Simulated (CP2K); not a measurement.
# C3H5FS (SMILES FC1CCS1): GFN1-xTB

Aim: the energy difference between two shapes of C3H5FS at GFN1-xTB, from 2 runs. 

Program for the calculation: CP2K 2026.2.

2 further runs of the same task are left out: 2 set aside as unsound or not needed.

### 1 The system as given

C3H5FS has 10 atoms, charge 0, and is taken as a singlet. As SMILES, `FC1CCS1`. The shape is that of a GFN2-xTB optimisation.

Bond lengths: F1–C2 1.364 Å, C2–C3 1.528 Å, C3–C4 1.531 Å, C2–S5 1.832 Å, C4–S5 1.836 Å, C2–H6 1.093 Å, C3–H7 1.089 Å, C3–H8 1.090 Å, C4–H9 1.087 Å, C4–H10 1.087 Å. Some angles: F1–C2–C3 113.2°, F1–C2–S5 113.6°, C3–C2–S5 93.2°, C2–C3–C4 96.8°, C3–C4–S5 92.9°, C2–S5–C4 77.2°, F1–C2–H6 106.8°, C3–C2–H6 117.3°, S5–C2–H6 112.7°, C2–C3–H7 112.9°.

### 2 Energy and gradient at GFN1-xTB

File gas.inp:

```
&FORCE_EVAL
   METHOD QS
   &DFT
      ! Quickstep
      &QS
         METHOD XTB
         EPS_DEFAULT 1.0E-10
         &XTB
            GFN_TYPE TBLITE
            &TBLITE
               METHOD GFN1
            &END
            CHECK_ATOMIC_CHARGES F
         &END
      &END
      &POISSON
         PERIODIC NONE
         POISSON_SOLVER ANALYTIC
      &END
      &SCF
         SCF_GUESS ATOMIC
         EPS_SCF 1.0E-06
         MAX_SCF 150
         ADDED_MOS 8
         &DIAGONALIZATION
            ALGORITHM STANDARD
         &END
         &MIXING
            METHOD DIRECT_P_MIXING
            ALPHA 0.4
         &END
         &SMEAR ON
            METHOD FERMI_DIRAC
            ELECTRONIC_TEMPERATURE [K] 300
         &END
      &END
      &PRINT
         &MOMENTS
            PERIODIC F
            REFERENCE COM
            MAX_MOMENT 1
         &END
         &MO ON
            ENERGIES T
            OCCUPATION_NUMBERS T
            NDIGITS 6
            &EACH
               QS_SCF 0
            &END
            ADD_LAST NUMERIC
         &END
         &HIRSHFELD OFF
         &END
      &END
   &END
   &SUBSYS
      ! box in angstrom
      &CELL
         ABC 13.9 13 12.8
         PERIODIC NONE
      &END
      &COORD
         F     -1.510430    -0.803400    -1.380880
         C     -1.112500    -0.054570    -0.312900
         C      0.140080    -0.600620     0.370410
         C      1.041470     0.604140     0.086500
         S     -0.294310     1.515640    -0.783810
         H     -1.996590     0.100400     0.310140
         H     -0.007230    -0.795860     1.431360
         H      0.480630    -1.515570    -0.113850
         H      1.377420     1.143970     0.967730
         H      1.881450     0.405860    -0.574710
      &END
      &TOPOLOGY
         &CENTER_COORDINATES
         &END
      &END
   &END
   &PRINT
      &FORCES ON
      &END
   &END
&END

&GLOBAL
   PROJECT gas
   RUN_TYPE ENERGY_FORCE
   PRINT_LEVEL MEDIUM
&END
```

Launch:

```console
OMP_NUM_THREADS=1 cp2k.psmp gas.inp > gas.out
```

The log of the run:

```text
CP2K| version string:                                       CP2K version 2026.2
[...]
 GLOBAL| Method name                                                        CP2K
[...]
 GLOBAL| Run type                                                   ENERGY_FORCE
[...]
                             - Atoms:                                         10
[...]
                             - Spherical basis functions:                     35
[...]
 Number of electrons:                                                         30
[...]
  *** SCF run converged in    11 steps ***
[...]
  Fermi energy:                                                -0.26366653282928
[...]
 TB_DIPOLE| Moment [Debye]          1.11724996       0.04505773       2.10956097
 TB_DIPOLE| Derivative [a.u.]       0.00000000       0.00000000       0.00000000
[...]
 ENERGY| Total FORCE_EVAL ( QS ) energy [hartree]            -17.861519185063422
 FORCES| Atomic forces [hartree/bohr]
 FORCES|   Atom     x               y               z               |f|
 FORCES|      1  2.49276675E-03  2.33345521E-04  1.73228179E-03   3.04452564E-03
 FORCES|      2  1.01019349E-03  1.01956257E-02 -2.56546829E-03   1.05618607E-02
 FORCES|      3 -1.18032528E-03 -9.35411395E-04 -2.17365705E-03   2.64441813E-03
 FORCES|      4 -4.25988973E-03  5.46186253E-03 -4.61185473E-03   8.32152671E-03
 FORCES|      5 -9.22363772E-04 -8.47997272E-03  1.94557165E-03   8.74905374E-03
 FORCES|      6 -1.09553789E-03 -2.20165931E-03  1.27827296E-03   2.77154988E-03
 FORCES|      7 -2.09575467E-05 -5.72259918E-04  1.95558383E-03   2.03770183E-03
 FORCES|      8  8.06432807E-04 -9.73768290E-04 -3.14635313E-04   1.30290212E-03
 FORCES|      9  1.28442305E-03 -8.74514565E-04  2.30997002E-03   2.78396835E-03
 FORCES|     10  1.88525812E-03 -1.85324758E-03  4.43935146E-04   2.68063485E-03
 FORCES| Sum    -1.41379963E-16 -6.39679282E-17  7.89841283E-17
 FORCES| Total atomic force                                       1.74122607E-16
[...]
```

It took 0.46 s on 1 thread of Arm Neoverse N1, shared host; peak memory 0.14 GiB.

### 3 The distorted shape, same level

File qs.inp:

```
&GLOBAL
    PROJECT_NAME qs
    RUN_TYPE ENERGY_FORCE
    PRINT_LEVEL MEDIUM
&END
&FORCE_EVAL
    METHOD QUICKSTEP
    &DFT
        CHARGE 0
        MULTIPLICITY 1
        &QS
            METHOD XTB
            EPS_DEFAULT 1.0E-10
            &XTB
                GFN_TYPE TBLITE
                &TBLITE
                    METHOD GFN1
                &END
                CHECK_ATOMIC_CHARGES F
            &END
        &END
        &POISSON
            PERIODIC NONE
            POISSON_SOLVER ANALYTIC
        &END
        &SCF
            SCF_GUESS ATOMIC
            EPS_SCF 1.0E-06
            MAX_SCF 150
            ADDED_MOS 8
            &DIAGONALIZATION
                ALGORITHM STANDARD
            &END
            &MIXING
                METHOD DIRECT_P_MIXING
                ALPHA 0.4
            &END
            &SMEAR ON
                METHOD FERMI_DIRAC
                ELECTRONIC_TEMPERATURE [K] 300
            &END
        &END
        &PRINT
            &MOMENTS
                PERIODIC F
                REFERENCE COM
                MAX_MOMENT 1
            &END
            &MO ON
                ENERGIES T
                OCCUPATION_NUMBERS T
                NDIGITS 6
                &EACH
                    QS_SCF 0
                &END
                ADD_LAST NUMERIC
            &END
            &HIRSHFELD OFF
            &END
        &END
    &END
    &SUBSYS
        &CELL
            ABC [angstrom] 13.9 13 12.9
            PERIODIC NONE
        &END
        &COORD
            F     -1.549018    -0.772869    -1.392873
            C     -1.130633    -0.034852    -0.298124
            C      0.172311    -0.617304     0.374026
            C      1.040298     0.613515     0.046728
            S     -0.290177     1.499048    -0.769994
            H     -1.992461     0.087955     0.337418
            H     -0.001115    -0.764302     1.470177
            H      0.499234    -1.536075    -0.128875
            H      1.377275     1.131649     0.965597
            H      1.903221     0.419353    -0.563607
        &END
        &TOPOLOGY
            &CENTER_COORDINATES
            &END
        &END
    &END
    &PRINT
        &FORCES ON
        &END
    &END
&END
```

Launch:

```console
OMP_NUM_THREADS=1 cp2k.psmp -i qs.inp -o qs.out
```

The log of the run:

```text
CP2K| version string:                                       CP2K version 2026.2
[...]
 GLOBAL| Method name                                                        CP2K
[...]
 GLOBAL| Run type                                                   ENERGY_FORCE
[...]
                             - Atoms:                                         10
[...]
                             - Spherical basis functions:                     35
[...]
 Number of electrons:                                                         30
[...]
  *** SCF run converged in    11 steps ***
[...]
  Fermi energy:                                                -0.25879280688664
[...]
 TB_DIPOLE| Moment [Debye]          1.17730110       0.11344708       2.13641380
 TB_DIPOLE| Derivative [a.u.]       0.00000000       0.00000000       0.00000000
[...]
 ENERGY| Total FORCE_EVAL ( QS ) energy [hartree]            -17.858539770776442
 FORCES| Atomic forces [hartree/bohr]
 FORCES|   Atom     x               y               z               |f|
 FORCES|      1  5.85493042E-03  5.28131000E-03  1.17239947E-02   1.41288533E-02
 FORCES|      2  2.11396945E-02 -1.10629513E-02 -8.32699166E-03   2.52708204E-02
 FORCES|      3 -2.24724287E-02  8.57432230E-03 -1.36729343E-03   2.40914621E-02
 FORCES|      4  3.42145640E-03 -1.87175263E-03  2.56836804E-02   2.59780920E-02
 FORCES|      5 -9.70307366E-03  4.03389845E-03 -6.53468341E-03   1.23743308E-02
 FORCES|      6 -7.47090682E-03 -3.73558292E-05  5.49883119E-03   9.27647501E-03
 FORCES|      7  6.26807108E-03 -1.71553637E-03 -1.69924630E-02   1.81927342E-02
 FORCES|      8 -1.65325119E-03  3.25413827E-03  5.54876815E-03   6.64164764E-03
 FORCES|      9 -1.80002179E-03 -3.43894397E-03 -7.31839466E-03   8.28403974E-03
 FORCES|     10  6.41552979E-03 -3.01712891E-03 -7.91544833E-03   1.06262134E-02
 FORCES| Sum    -1.38777878E-16 -5.24753851E-17 -3.64291930E-17
 FORCES| Total atomic force                                       1.52774512E-16
[...]
```

Run time: 0.45 s. Hardware: 1 thread of Arm Neoverse N1, shared host; peak memory 0.14 GiB.

### 4 Summary of results

At GFN1-xTB:

| quantity | value |
| --- | --- |
| first shape: total energy | -17.86152 Eh |
| first shape: dipole moment (from atomic charges alone) | 2.39 D |
| first shape: HOMO energy | -11.15 eV |
| first shape: LUMO energy | -6.28 eV |
| first shape: HOMO–LUMO gap | 4.87 eV |
| first shape: largest force on an atom | 0.543 eV/Å |
| distorted shape: total energy | -17.85854 Eh |
| distorted shape: dipole moment (from atomic charges alone) | 2.44 D |
| distorted shape: HOMO energy | -11.19 eV |
| distorted shape: LUMO energy | -6.15 eV |
| distorted shape: HOMO–LUMO gap | 5.04 eV |
| distorted shape: largest force on an atom | 1.336 eV/Å |
| energy change with the atoms displaced | 0.081 eV |

In words: With the atoms displaced the energy rises by 0.08 eV (1.9 kcal/mol). The first shape isn't relaxed at this level, so the change isn't measured from a minimum. The largest force (first shape) is 0.54 eV/Å: the shape isn't a stationary point for this species at this level. The dipole (first shape) comes from point charges on the atoms alone, without atomic dipoles, so it is partial. The dipole (distorted shape) comes from point charges on the atoms alone, without atomic dipoles, so it is partial.
